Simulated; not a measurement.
Species: C₃H₄, charge 0, singlet. C3H4 (propa-1,2-diene, SMILES C=C=C).
B3LYP-D3(BJ)/def2-TZVP minimum from the program:
```xyz
7

C      0.0000     0.0000     0.0000
C     -0.0052     0.0000     1.3001
C      0.0052     0.0000    -1.3001
H     -0.0108     0.9262     1.8632
H     -0.0040    -0.9263     1.8631
H      0.9337     0.0035    -1.8595
H     -0.9188    -0.0034    -1.8668
```

Wanted: enthalpy of formation at 298 K (by atomisation, with harmonic B3LYP-D3(BJ) thermal terms and the atoms' measured values of the G2/97 table; no spin-orbit terms), in kJ/mol. Radicals and triplets start from unrestricted determinants; spin-orbit coupling is neglected. CBS(X,Y): correlation extrapolated as X^-3, Hartree-Fock from the larger set (Q,5: extrapolated as (X+1)exp(-9√X)). A bracket is a step between two methods taken in the basis named. Functionals run without relativity, which enters their misses. Double hybrids freeze cores in their MP2 part. 'core' is core correlation in cc-pwCVTZ, 'X2C' scalar relativity in cc-pVTZ-DK, both at CCSD(T). For partners of very few electrons the exact lower level stands in for a higher one.

Measured: 45.4 kcal/mol, 190.2 kJ/mol (Active Thermochemical Tables 1.112 (ions: stationary electron), as tabulated in the package chemicals); atomic spin-orbit terms, which the calculations lack, would raise the computed values.

How far off this value is PBE/def2-TZVPD, in which direction, and which of these levels come nearer: r2SCAN/def2-TZVPD, PBE0/def2-TZVPD, wB97M-V/def2-TZVPD, B2PLYP/def2-TZVPD, CCSD(T)/CBS(cc-pVQZ,cc-pV5Z) + core + X2C?

PBE gives 107.8 kJ/mol, 82.4 kJ/mol below it. Errors of the others: r2SCAN/def2-TZVPD -10.4; PBE0/def2-TZVPD -21.4; wB97M-V/def2-TZVPD -4.2; B2PLYP/def2-TZVPD 25.0; CCSD(T)/CBS(cc-pVQZ,cc-pV5Z) + core + X2C 1.7; CCSD(T)/CBS(cc-pVQZ,cc-pV5Z) + [CCSDT(Q) - CCSD(T)]/cc-pVDZ + core + X2C -0.8 kJ/mol. Nearer than PBE: r2SCAN/def2-TZVPD, PBE0/def2-TZVPD, wB97M-V/def2-TZVPD, B2PLYP/def2-TZVPD, CCSD(T)/CBS(cc-pVQZ,cc-pV5Z) + core + X2C, CCSD(T)/CBS(cc-pVQZ,cc-pV5Z) + [CCSDT(Q) - CCSD(T)]/cc-pVDZ + core + X2C.
